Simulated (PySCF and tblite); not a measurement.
Computed ¹H and ¹³C shifts (ppm) of 4 molecules with 4 carbons each, averaged over conformers at 298.15 K: GIAO wB97X-D/pcSseg-1 (IEF-PCM, chloroform) on GFN2-xTB geometries, unscaled, against TMS (¹H), TMS (¹³C) at the same level; H on other atoms than carbon is left out (PySCF, tblite).

P. ¹H: 6.24 (1H), 5.62 (1H), 5.50 (1H), 2.66 (2H), 1.31 (3H) ¹³C: 148.3 (1C), 118.6 (1C), 35.4 (1C), 19.4 (1C)
Q. ¹H: 2.53 (2H), 1.46 (2H), 1.44 (2H), 1.01 (3H) ¹³C: 40.5 (1C), 31.4 (1C), 25.0 (1C), 16.2 (1C)
R. ¹H: 3.57 (3H), 3.41 (2H), 1.54 (2H), 0.98 (3H) ¹³C: 78.7 (1C), 61.7 (1C), 27.4 (1C), 13.2 (1C)
S. ¹H: 3.57 (2H), 1.16 (1H), 0.69 (2H), 0.37 (2H) ¹³C: 57.9 (1C), 17.8 (1C), 7.9 (2C)

The molecules:
1. C4H7Cl, SMILES ClCC1CC1
2. C4H8S, SMILES C=CSCC
3. C4H10O, SMILES CCCOC
4. C4H10S, SMILES CCCCS

Q: Which spectrum belongs to which molecule?

A: P is 2; Q is 4; R is 3; S is 1.

Assigned:
1. [Cl:1][CH2:2][CH:3]1[CH2:4][CH2:5]1: ¹³C: 57.9 (C2), 17.8 (C3), 7.9 (C4/C5) ppm.
2. [CH2:1]=[CH:2][S:3][CH2:4][CH3:5]: ¹³C: 148.3 (C2), 118.6 (C1), 35.4 (C4), 19.4 (C5) ppm.
3. [CH3:1][CH2:2][CH2:3][O:4][CH3:5]: ¹³C: 78.7 (C3), 61.7 (C5), 27.4 (C2), 13.2 (C1) ppm.
4. [CH3:1][CH2:2][CH2:3][CH2:4][SH:5]: ¹³C: 40.5 (C3), 31.4 (C4), 25.0 (C2), 16.2 (C1) ppm.

Unscaled shifts at such levels can be off by 15 ppm or more for ¹³C and 0.8 ppm for ¹H.

For scale, the study of ClCC1CC1 took 58 s on 1 thread of Intel Xeon Platinum 8259CL @ 2.50GHz, on a host shared with other jobs (rough), launched as `OMP_NUM_THREADS=1 python ens_run.py task.json out`.
